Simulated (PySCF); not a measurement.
# One shape, several levels: C2H7P (dimethylphosphine)

We compute a comparison of 5 runs (HF/6-31G*, HF/def2-SVP, B3LYP/6-31G*, PBE0/def2-SVP, PBE0/cc-pVTZ) of C2H7P (dimethylphosphine). 

Program for the calculation: PySCF 2.14.0.

### Step 1. The system as given

C2H7P: 10 atoms, total charge 0, spin state singlet. As SMILES, `CPC`. Geometry: relaxed at PBE0-D4/def2-TZVP.

Bond lengths: C1–P2 1.844 Å, P2–C3 1.844 Å, C1–H4 1.092 Å, C1–H5 1.092 Å, C1–H6 1.092 Å, P2–H7 1.422 Å, C3–H8 1.092 Å, C3–H9 1.092 Å, C3–H10 1.092 Å. Some angles: C1–P2–C3 100.2°, C1–P2–H7 97.1°, C3–P2–H7 97.1°, P2–C1–H4 113.1°, P2–C1–H5 109.3°, P2–C1–H6 108.8°, P2–C3–H8 108.8°, P2–C3–H9 109.3°, P2–C3–H10 113.1°, H4–C1–H5 109.1°.

### Step 2. Energy and forces at HF/6-31G(d) (spherical functions) (run 1)

The input, run.py:

```python
from pyscf import gto, scf

mol = gto.M(
    atom='''
C     -0.939890     0.562750    -0.912230
P      0.641740     0.851990    -0.010090
C      0.649850    -0.610720     1.112180
H     -1.045210    -0.461770    -1.274720
H     -1.003490     1.248870    -1.759000
H     -1.773550     0.787080    -0.243020
H      1.509100     0.316840    -1.001430
H     -0.090800    -0.454900     1.899770
H      1.627440    -0.693200     1.591080
H      0.424820    -1.546950     0.597430
''',
    verbose=4,
    max_memory=1860,
    basis='6-31g*',
    charge=0,
)

calc0 = scf.RHF(mol)
calc0.conv_tol = 1e-10
calc0.kernel()
if not calc0.converged:
    calc0 = calc0.newton().run(calc0.mo_coeff, calc0.mo_occ)

e_tot = calc0.e_tot
print('E = %.10f Eh' % e_tot)
grad = calc0.nuc_grad_method().kernel()
dip = calc0.dip_moment()
pop, q = calc0.mulliken_pop()
```

On the command line:

```
$ OMP_NUM_THREADS=1 python run.py
```

What it wrote:

```text
PySCF version 2.14.0

[... 62 lines left out ...]
converged SCF energy = -420.523618536275
[... 12 lines left out ...]
Dipole moment(X, Y, Z, Debye): -0.62074, -1.16851, -0.18986
[... 71 lines left out ...]
charge of    9H =      0.18350
```

Run time: 4.2 s. Hardware: 1 thread of Arm Neoverse V1, shared host; peak memory 0.13 GiB.

### Step 3. Energy and forces at HF/def2-SVP (run 2)

The input, calc.py:

```python
from pyscf import gto

molecule = gto.Mole()
molecule.atom = '''
C       -0.939890       0.562750      -0.912230
P        0.641740       0.851990      -0.010090
C        0.649850      -0.610720       1.112180
H       -1.045210      -0.461770      -1.274720
H       -1.003490       1.248870      -1.759000
H       -1.773550       0.787080      -0.243020
H        1.509100       0.316840      -1.001430
H       -0.090800      -0.454900       1.899770
H        1.627440      -0.693200       1.591080
H        0.424820      -1.546950       0.597430
'''
molecule.spin = 0
molecule.verbose = 3
molecule.basis = 'def2-svp'
molecule.max_memory = 1860
molecule.build()

hf = molecule.RHF()
hf.conv_tol = 1e-10
hf.kernel()
if not hf.converged:
    hf = hf.newton().run(hf.mo_coeff, hf.mo_occ)

e_final = hf.e_tot
print('E = %.10f Eh' % e_final)
grad = hf.nuc_grad_method().kernel()
hf.analyze()
```

On the command line:

```
$ OMP_NUM_THREADS=1 python calc.py
```

What it wrote:

```text
converged SCF energy = -420.381631265255
[... 10 lines left out ...]
MO #1   energy= -79.9012525989884  occ= 2
[... 9 lines left out ...]
MO #11  energy= -0.593827687821218 occ= 2
[... 9 lines left out ...]
MO #21  energy= 0.238077410048347  occ= 0
[... 9 lines left out ...]
MO #31  energy= 0.605934872433137  occ= 0
[... 9 lines left out ...]
MO #41  energy= 0.910735625229988  occ= 0
[... 9 lines left out ...]
MO #51  energy= 1.46382645958853   occ= 0
[... 9 lines left out ...]
MO #61  energy= 2.03422844677165   occ= 0
[... 9 lines left out ...]
MO #71  energy= 2.57683066119707   occ= 0
[... 9 lines left out ...]
MO #81  energy= 3.30329574442223   occ= 0
[... 11 lines left out ...]
Dipole moment(X, Y, Z, Debye): -0.57289, -1.10724, -0.19193
```

Run time: 4.5 s. Hardware: 1 thread of Arm Neoverse V1, shared host; peak memory 0.16 GiB.

Runs 3 to 4 aren't shown in full; the table further down has their settings and results.

### Step 4. Energy and forces at PBE0/cc-pVTZ (run 5)

The input, job.py:

```python
import pyscf.grad
from pyscf import gto, dft

mol = gto.M(
    atom='''
C       -0.939890       0.562750      -0.912230
P        0.641740       0.851990      -0.010090
C        0.649850      -0.610720       1.112180
H       -1.045210      -0.461770      -1.274720
H       -1.003490       1.248870      -1.759000
H       -1.773550       0.787080      -0.243020
H        1.509100       0.316840      -1.001430
H       -0.090800      -0.454900       1.899770
H        1.627440      -0.693200       1.591080
H        0.424820      -1.546950       0.597430
''',
    charge=0,
    basis='cc-pvtz',
    verbose=4,
    max_memory=1860,
    spin=0,
)

ks = dft.RKS(mol, xc='pbe0')
ks.grids.level = 5
ks.conv_tol = 1e-10
ks.kernel()
if not ks.converged:
    ks = ks.newton().run(ks.mo_coeff, ks.mo_occ)

e_tot = ks.e_tot
print('E = %.10f Eh' % e_tot)
grad = ks.Gradients().kernel()
ks.analyze()
```

On the command line:

```
$ OMP_NUM_THREADS=1 python job.py
```

What it wrote:

```text
PySCF version 2.14.0

[... 95 lines left out ...]
DFT Exchange-Correlation Energy =      -36.479002133024878
[... 25 lines left out ...]
MO #24  energy= 0.120791023266501  occ= 0
[... 23 lines left out ...]
MO #48  energy= 0.657577335118889  occ= 0
[... 23 lines left out ...]
MO #72  energy= 1.25751718094384   occ= 0
[... 23 lines left out ...]
MO #96  energy= 2.21990719759488   occ= 0
[... 23 lines left out ...]
MO #120 energy= 3.09123504668547   occ= 0
[... 23 lines left out ...]
MO #144 energy= 3.76254194979653   occ= 0
[... 23 lines left out ...]
MO #168 energy= 4.71369494895403   occ= 0
[... 23 lines left out ...]
MO #192 energy= 12.7614295657862   occ= 0
[... 205 lines left out ...]
Dipole moment(X, Y, Z, Debye): -0.63348, -1.15823, -0.17390
```

Wall time 2 min (1 thread of Arm Neoverse V1, shared host); peak memory 2.9 GiB.

### Step 5. Overview of the runs

| run | level | Cartesian functions | integration grid | energy (Eh) | dipole moment (D) | HOMO energy (eV) | LUMO energy (eV) | wall time |
| --- | --- | --- | --- | --- | --- | --- | --- | --- |
| 1 | HF/6-31G* (spherical functions) | no | – | -420.523619 | 1.34 | -9.28 | 5.06 | 4.2 s |
| 2 | HF/def2-SVP | no | – | -420.381631 | 1.26 | -9.31 | 4.39 | 4.5 s |
| 3 | B3LYP/6-31G* (Cartesian functions) | yes | 5 | -421.776655 | 1.43 | -6.29 | 1.45 | 18 s |
| 4 | PBE0/def2-SVP | no | 5 | -421.376538 | 1.32 | -6.59 | 1.32 | 23 s |
| 5 | PBE0/cc-pVTZ | no | 5 | -421.586321 | 1.33 | -6.64 | 0.82 | 2 min |

### Step 6. Results

| quantity | value |
| --- | --- |
| run 5: total energy | -421.58632 Eh |
| run 5: dipole moment | 1.33 D |
| run 5: HOMO energy | -6.64 eV |
| run 5: LUMO energy | 0.82 eV |
| run 5: HOMO–LUMO gap | 7.46 eV |
| run 5: largest force on an atom | 0.133 eV/Å |

The dipole moment (its size) runs from 1.26 D (HF/def2-SVP) to 1.43 D (B3LYP/6-31G*). The two ends differ in method and basis. The HOMO–LUMO gap runs from 7.46 eV (PBE0/cc-pVTZ) to 14.34 eV (HF/6-31G*). Totals of different functionals can't be ranked against each other. All runs together took 2.8 min, the longest 2 min.
